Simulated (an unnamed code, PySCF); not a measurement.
Gas-phase enthalpy of formation at 298 K, by the atomisation route, of C#CO (SMILES; C2H2O). Structures are relaxed separately at B3LYP-D3(BJ)/def2-TZVP in the unnamed code. Correlated levels leave the core frozen unless marked. Open shells are spin-unrestricted. No spin-orbit coupling. No relativistic terms. CBS marks a two-point X^-3 extrapolation of the correlation energy; Hartree-Fock from the larger set. Thermal terms are rigid-rotor harmonic-oscillator values from B3LYP-D3(BJ) frequencies (PySCF) at 298.15 K and 1 atm. 1 Eh = 627.5095 kcal/mol.

```csv
species,count,"E, CCSD(T)/CBS(cc-pVTZ,cc-pVQZ) (unnamed code) (Eh)","E, PBE/def2-TZVPD (unnamed code) (Eh)",measured ΔHf at 0 K (kcal/mol),H(298) - H(0) of the element (kcal/mol)
C#CO,1,-152.37524,-152.42890,-,-
C atom,2,-37.78949,-37.79605,169.98,0.25
H atom,2,-0.49995,-0.49962,51.63,1.01
O atom,1,-75.00383,-75.01069,58.99,1.04
```

Molecule: zero-point energy 19.82, H(298) - H(0) 2.97 kcal/mol. The route leaves out scalar relativity and anharmonic zero-point terms, the atoms' spin-orbit terms, and in the frozen-core level the core correlation. Atomic data: G2/97 table in ASE.

Work out De, D0 and ΔHf at 0 and 298 K at both levels, and their errors against the measured value.


The atoms' values sum to 502.21 (0 K) and 3.56 (thermal), in kcal/mol.
- CCSD(T)/CBS(cc-pVTZ,cc-pVQZ): De = 497.32; D0 = 497.32 - 19.82 = 477.50; ΔHf(0 K) = 502.21 - 477.50 = 24.71; ΔHf(298 K) = 24.71 + 2.97 - 3.56 = 24.12; error +1.9.
- PBE/def2-TZVPD: De = 518.87; D0 = 518.87 - 19.82 = 499.05; ΔHf(0 K) = 502.21 - 499.05 = 3.16; ΔHf(298 K) = 3.16 + 2.97 - 3.56 = 2.57; error -19.6.
Measured: 22.2 kcal/mol (Active Thermochemical Tables 1.112 (ions: stationary electron), as tabulated in the package chemicals).
